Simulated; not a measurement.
A first try at a rigid scan of one bond angle of C2H4NO, SMILES [N]=CCO, using the DFT code, driven from Python.

Script `bend_c2h4no.py`:
```python
# -*- coding: utf-8 -*-
"""Bending curve of C2H4NO."""

from dataclasses import dataclass

import dft as az
from ase import Atoms


@dataclass(frozen=True)
class RunConfig:
    basis_set: str = "cc-pVDZ"
    functional: str = "b3lyp"
    force_tol: float = 0.02


opts = RunConfig()

atoms = Atoms(["N", "C", "C", "O", "H", "H", "H", "H"], positions=[
    [3.10251, -0.14626, -1.70583],
    [1.83887, -0.56918, 0.3169],
    [-0.79821, 0.42178, 0.5928],
    [-2.40861, -0.75626, -1.14875],
    [2.72155, -1.57771, 1.8691],
    [-1.48549, 0.00359, 2.53031],
    [-0.81559, 2.51103, 0.33769],
    [-2.15482, 0.113, -2.79241],
])

# start the scan from a relaxed geometry
first = (
    az.Crystal.molecule_from_ase(atoms).calculation()
    .basis(gaussian=opts.basis_set)  # atom-centred Gaussian functions
    .functional(opts.functional)
    .spin("collinear", total=1)  # spin-polarised run
    .relax(force_tolerance=opts.force_tol, max_steps=30)
)
atoms.positions = first.run().report["positions_ang"]

rows = []
for angle in [90, 100, 110, 120, 135, 150, 165, 179]:
    bent = atoms.copy()
    bent.set_angle(2, 3, 7, angle, indices=[7])
    job = az.Crystal.molecule_from_ase(bent).calculation()
    job = job.basis(gaussian=opts.basis_set)
    job = job.functional(opts.functional)
    job = job.spin("collinear", total=1)
    rows.append((angle, job.run().report["free_energy_ev"]))
floor = min(e for _, e in rows)
for angle, e in rows:
    print(f"angle C2-O3-H7 = {angle:3d} deg   {1000 * (e - floor):9.1f} meV")
```

```console
$ python bend_c2h4no.py
Traceback (most recent call last):
  File "bend_c2h4no.py", line 38, in <module>
    atoms.positions = first.run().report["positions_ang"]
                      ~~~~~~~~~^^
  ...
dft.NonConvergedError: geometry relaxation did not converge after 30 steps: max|allowed force component| = 9.18e-2 eV/Å (threshold 2.0e-2). Raise `relax.max_steps` over both its present limit and 30, loosen `relax.f_tol`, or start from a geometry closer to equilibrium. Where this run's directory can be resumed (`checkpoint.write`), a resume goes on for up to `relax.max_steps` more
```
(Library frames cut from the traceback.)

Find the fault and give the corrected script.

The fault: lengths in bohr are read as angstrom. The correction:

```diff
--- before
+++ after
@@ -19,10 +19,10 @@
 atoms = Atoms(["N", "C", "C", "O", "H", "H", "H", "H"], positions=[
-    [3.10251, -0.14626, -1.70583],
-    [1.83887, -0.56918, 0.3169],
-    [-0.79821, 0.42178, 0.5928],
-    [-2.40861, -0.75626, -1.14875],
-    [2.72155, -1.57771, 1.8691],
-    [-1.48549, 0.00359, 2.53031],
-    [-0.81559, 2.51103, 0.33769],
-    [-2.15482, 0.113, -2.79241],
+    [1.6418, -0.0774, -0.9027],
+    [0.9731, -0.3012, 0.1677],
+    [-0.4224, 0.2232, 0.3137],
+    [-1.2746, -0.4002, -0.6079],
+    [1.4402, -0.8349, 0.9891],
+    [-0.7861, 0.0019, 1.339],
+    [-0.4316, 1.3288, 0.1787],
+    [-1.1403, 0.0598, -1.4777],
 ])
@@ -35,3 +35,3 @@
     .spin("collinear", total=1)  # spin-polarised run
-    .relax(force_tolerance=opts.force_tol, max_steps=30)
+    .relax(force_tolerance=opts.force_tol, max_steps=80)
 )
```

With that change:

Running `python bend_c2h4no.py` prints:
```text
angle C2-O3-H7 =  90 deg       269.0 meV
angle C2-O3-H7 = 100 deg        44.8 meV
angle C2-O3-H7 = 110 deg         0.0 meV
angle C2-O3-H7 = 120 deg       103.5 meV
angle C2-O3-H7 = 135 deg       457.4 meV
angle C2-O3-H7 = 150 deg       920.7 meV
angle C2-O3-H7 = 165 deg      1323.8 meV
angle C2-O3-H7 = 179 deg      1503.2 meV
```

Caveats:
- The scan is rigid, and the energies are electronic, in a modest basis. The zero is the lowest point of the grid, which needn't be the minimum.
- The species is open-shell (spin multiplicity 2).
- b3lyp holds the VWN-RPA fit, as in Gaussian; the form of ORCA and Turbomole is b3lyp5.
- Hardware and time: 2.6 min on 1 thread of Arm Neoverse N1, on a shared host, peak memory 0.25 GiB.
